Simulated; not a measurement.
A run for the program: R-CCSD(T)/aug-cc-pV(D+d)Z on SiH4 (SMILES [SiH4]) with ghost functions, monomers drawn apart or pushed together. Files ending in .json are basis or fitting sets from the Basis Set Exchange.

Input:
```yaml
crystal:
  periodic: [false, false, false]
  atoms:
    - {symbol: Si, position_ang: [-0.26225026, -0.05828708, 0.21814180]}
    - {symbol: H, position_ang: [-0.04980039, 1.27412395, 0.82569890]}
    - {symbol: H, position_ang: [-1.64617342, -0.50909630, 0.48457646]}
    - {symbol: H, position_ang: [0.69436918, -1.02382723, 0.80310152]}
    - {symbol: H, position_ang: [-0.04378069, 0.02655886, -1.24399954]}
basis:
  gaussian:
    orbitals: aug-cc-pV_D+d_Z.json
    ghost_atoms:
      - {symbol: C, position_ang: [1.05391665, 0.29326892, 5.65682676]}
      - {symbol: C, position_ang: [-0.39379881, -0.14654454, 5.46128251]}
      - {symbol: H, position_ang: [1.55013642, 0.46284818, 4.69955563]}
      - {symbol: H, position_ang: [1.62834084, -0.46239134, 6.19628244]}
      - {symbol: H, position_ang: [1.11226847, 1.22228681, 6.22729493]}
      - {symbol: H, position_ang: [-0.96940648, 0.60873069, 4.92240583]}
      - {symbol: H, position_ang: [-0.89061510, -0.31589747, 6.41860299]}
      - {symbol: H, position_ang: [-0.45327288, -1.07656449, 4.89239419]}
magnetization: {spin_polarized: false}
correlation: {method: ccsd_t, electrons: outside_noble_gas}
scf: {lower_state_search: off}
```

Program output:

```
Functional definition: HF
[...]
these checks for a lower state are left out or cut short: stability, starts, cluster_reference, orbital_swaps, neighbouring_geometries, increment
integrals: 0.51 GiB planned
1431 factors; integrals over basis functions are off by at most 9.2e-4 eV
mean field: 0.38 GiB planned
mean field evaluation 1: about -7924.6888 eV, gradient 9.7e0 eV
mean field evaluation 2: about -7924.6881 eV, gradient 9.7e0 eV
mean field evaluation 4: about -7925.3259 eV, gradient 3.2e-1 eV
mean field evaluation 8: about -7925.3268 eV, gradient 1.4e-5 eV
mean field -7925.32683031 eV, -291.2503890343 hartree, gradient 2.7e-6 eV, S^2 0.000000; 0 other end points of the search recorded, 0 dependent functions left out
5 core orbitals not correlated
reference -7925.32683031 eV, -291.2503890343 hartree; 4, 4 occupied and 159, 159 virtual orbitals, 1431 factors
second order -3.30888429 eV of doubles, -0.00000000 eV of singles
coupled cluster: 1.41 GiB planned
cycle   1  -3.94991705 eV  change   -6.4e-1 eV  update   5.6e-2
cycle   2  -4.17469634 eV  change   -2.2e-1 eV  update   1.9e-2
cycle   3  -4.17862757 eV  change   -3.9e-3 eV  update   4.2e-3
cycle   4  -4.17749830 eV  change    1.1e-3 eV  update   1.4e-3
cycle   5  -4.17730183 eV  change    2.0e-4 eV  update   4.0e-4
cycle   6  -4.17725844 eV  change    4.3e-5 eV  update   8.4e-5
cycle   7  -4.17726288 eV  change   -4.4e-6 eV  update   2.3e-5
cycle   8  -4.17726768 eV  change   -4.8e-6 eV  update   6.4e-6
perturbative correction -0.07888839 eV, -0.0028990948 hartree
Total energy: -7929.58298637 eV, -291.4067998847 hartree
Checks for a lower state left out: stability, starts, cluster_reference, orbital_swaps, neighbouring_geometries, increment
```

The run converged.

Cost: roughly 11 core-seconds.
